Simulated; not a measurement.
Input (CCSD(T)/aug-cc-pVDZ):

Input:
```yaml
crystal:
  periodic: [false, false, false]
  atoms:
    - {symbol: C, position_ang: [0.02626120, 0.80023624, -0.00162620]}
    - {symbol: N, position_ang: [-0.02330573, -0.71017665, 0.00144319]}
    - {symbol: H, position_ang: [-0.99358514, 1.17371220, -0.00278660]}
    - {symbol: H, position_ang: [-0.51214923, -1.06595556, 0.82736530]}
    - {symbol: H, position_ang: [-0.51150715, -1.06933122, -0.82339698]}
    - {symbol: H, position_ang: [0.55255591, 1.12478962, 0.89126304]}
    - {symbol: H, position_ang: [0.55325085, 1.12113599, -0.89542565]}
    - {symbol: H, position_ang: [0.91700769, -1.11453191, 0.00263580]}
basis:
  gaussian:
    orbitals: aug-cc-pVDZ
total_charge: 1
magnetization: {spin_polarized: false}
correlation: {method: ccsd_t, electrons: outside_noble_gas}
output: {forces: true}
```

End of the output:

```
cycle   6  -9.98272432 eV  change   -4.8e-5 eV  update   7.6e-5
cycle   7  -9.98272866 eV  change   -4.3e-6 eV  update   1.7e-5
cycle   8  -9.98273191 eV  change   -3.3e-6 eV  update   5.1e-6
perturbative correction -0.25618653 eV, -0.0094146814 hartree
the calculation of the forces begins
Total energy: -2611.43669558 eV, -95.9685284672 hartree
Atom 0 at     0.026261     0.800236    -0.001626 Å, force    -0.004773    -0.145460     0.000296 eV/Å
Atom 1 at    -0.023306    -0.710177     0.001443 Å, force     0.002271     0.069213    -0.000141 eV/Å
Atom 2 at    -0.993585     1.173712    -0.002787 Å, force    -0.451612     0.133039    -0.000448 eV/Å
Atom 3 at    -0.512149    -1.065956     0.827365 Å, force    -0.113956    -0.088646     0.192222 eV/Å
Atom 4 at    -0.511507    -1.069331    -0.823397 Å, force    -0.113807    -0.089432    -0.191946 eV/Å
Atom 5 at     0.552556     1.124790     0.891263 Å, force     0.231465     0.111426     0.394539 eV/Å
Atom 6 at     0.553251     1.121136    -0.895426 Å, force     0.231772     0.109812    -0.394811 eV/Å
Atom 7 at     0.917008    -1.114532     0.002636 Å, force     0.218640    -0.099951     0.000289 eV/Å
Dipole moment:    -0.014893    -0.453818     0.000922 e Å
```
